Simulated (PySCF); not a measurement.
Gas-phase reaction: 4 Al(CH3)3 + AlOH + 2 CO2 ⇌ 5 Al(CH3)2OH + C4H2

Method: PySCF energies plus ideal-gas RRHO corrections (1 bar). S°(298 K) at PBE0/def2-TZVP differs from the NASA 1993 table for AlOH (+24 J/mol/K); whether the harmonic model or the table's entry is off was not settled. † marks an energy on the PBE0/def2-TZVP geometry and frequencies; other levels use their own. MP2 freezes the core. All species are closed-shell singlets. Methyl groups turn as free rotors in Al(CH3)3, Al(CH3)2OH. Al(CH3)2OH: computed as isolated molecules; such fragments, hydroxides, amides, oligomers or adducts are transient or little studied in the gas. MP2 isn't extrapolated to the basis-set limit; its ΔH°(298 K) is -99.9 kJ in def2-SVP and -212.9 kJ in def2-TZVPP. The harmonic model lacks anharmonicity and excited electronic states, which grow with temperature; levels with a mode under 35 cm⁻¹ are left out. Soft modes under 120 cm⁻¹ make the harmonic entropy rough for AlOH.

ΔH° and ΔS° at 298 K: BLYP/def2-TZVP† -127 kJ, -88 J/K; HF/def2-TZVP† -129 kJ, -88 J/K; M06-2X/def2-TZVP† -194 kJ, -88 J/K; MP2/def2-TZVPP† -213 kJ, -88 J/K; PBE/def2-SVP -30 kJ, -73 J/K.

Q: With the heat capacities included, give log10 K (1 bar) at 600, 1000, 1600, 1800, 2000 K from BLYP/def2-TZVP†, HF/def2-TZVP†, M06-2X/def2-TZVP†, MP2/def2-TZVPP†, PBE/def2-SVP.

A: 
```tsv
T (K)	BLYP/def2-TZVP†	HF/def2-TZVP†	M06-2X/def2-TZVP†	MP2/def2-TZVPP†	PBE/def2-SVP
600	6.9	7.0	12.6	14.3	-0.9
1000	3.0	3.1	6.4	7.4	-1.3
1600	1.0	1.1	3.2	3.8	-1.4
1800	0.7	0.7	2.6	3.2	-1.4
2000	0.4	0.5	2.1	2.7	-1.4
```
